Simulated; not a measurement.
Input file:

```yaml
crystal:
  periodic: [false, false, false]
  atoms:
    - {symbol: Ge, position_ang: [0.000000, 0.000000, 1.798900]}
    - {symbol: C, position_ang: [0.000000, 0.000000, -0.040400]}
    - {symbol: P, position_ang: [0.000000, 0.000000, -1.758500]}
basis:
  gaussian: {orbitals: def2-SVP}
magnetization: {spin_polarized: false, initial_magnetization: 3}
correlation: {active_space: {ras: {orbitals: [5, 3, 36], electrons: 13, max_holes: 2, max_particles: 2}, fixed_orbitals: true}}
output: {forces: true}
```

```sh
$ dft run in.yaml --threads 1 --pin off --events-out ev --progress --plain --max-ram 2393MiB
```

**Question.** Roughly how long does this take on 1 thread of AMD EPYC 9R45, shared host, and how much host memory?

**Answer.** 18 s wall and 0.25 GiB.

```
618 factors; integrals over basis functions are off by at most 1.4e-3 eV
mean field evaluation 1: about -66757.7762 eV, gradient 1.6e1 eV
mean field evaluation 2: about -66757.7789 eV, gradient 1.6e1 eV
mean field evaluation 4: about -66759.0222 eV, gradient 4.8e0 eV
mean field evaluation 8: about -66759.5279 eV, gradient 1.7e0 eV
mean field evaluation 16: about -66760.1089 eV, gradient 1.8e-2 eV
mean field evaluation 32: about -66761.0728 eV, gradient 2.7e-6 eV
mean field evaluation 64: about -66761.0728 eV, gradient 2.1e-3 eV
mean field evaluation 96: about -66759.5449 eV, gradient 2.8e-6 eV
mean field evaluation 128: about -66759.8143 eV, gradient 2.4e0 eV
mean field evaluation 160: about -66760.4830 eV, gradient 4.6e0 eV
mean field -66761.07279871 eV, -2453.4241730722 hartree, gradient 1.4e-6 eV, S^2 3.750000; 13 other end points of the search recorded, 0 dependent functions left out
reference -66761.07279871 eV, -2453.4241730722 hartree; 28, 25 occupied and 36, 39 virtual orbitals, 618 factors
state -66768.32142722 eV, -2453.6905552566 hartree
the calculation of the forces begins
mean field evaluation 192: about -66761.0701 eV, gradient 2.9e-2 eV
Total energy: -66768.32142722 eV, -2453.6905552566 hartree
Atom 0 at     0.000000     0.000000     1.798900 Å, force     0.000000     0.000000    -0.442597 eV/Å
Atom 1 at     0.000000     0.000000    -0.040400 Å, force     0.000000    -0.000000     1.024408 eV/Å
Atom 2 at     0.000000     0.000000    -1.758500 Å, force    -0.000000    -0.000000    -0.581811 eV/Å
Dipole moment:    -0.000000     0.000000     0.121294 e Å
```

Forces (eV/Å):
```
Ge   0.000  0.000 -0.443
C    0.000  0.000  1.024
P    0.000  0.000 -0.582
```
